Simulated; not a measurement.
1T (CdI2-type) TaS2, treated with PBE-D3(BJ) (plane waves, PAW).

Rigid layers of the crystal as relaxed at this level are moved apart or together:

| run | k mesh | layer repeat (Å) | energy against free layers (meV/Å²) | gap on the mesh (eV) |
|---|---|---|---|---|
| 1 | 12×12×6 | 5.6 | -35.68 | 0.000 |
| 2 | 12×12×6 | 5.75 | -37.11 | 0.000 |
| 3 | 12×12×6 | 5.9 | -36.76 | 0.000 |
| 4 | 12×12×6 | 6.1 | -34.65 | 0.000 |
| 5 | 12×12×6 | 6.4 | -29.89 | 0.000 |
| 6 | 12×12×6 | 6.9 | -21.64 | 0.000 |
| 7 | 12×12×4 | 7.9 | -10.70 | 0.000 |
| 8 | 12×12×4 | 9.9 | -3.21 | 0.000 |

The lowest energy of these points lies at a layer repeat of 5.75 Å.

The cell is the undistorted one with three atoms, so it can't hold the charge-density wave that 1T-TaS2 forms, and the zero gaps are those of the undistorted metal, not of the insulating low-temperature phase. Spin–orbit coupling is not included.

The program is a code for electronic structure.
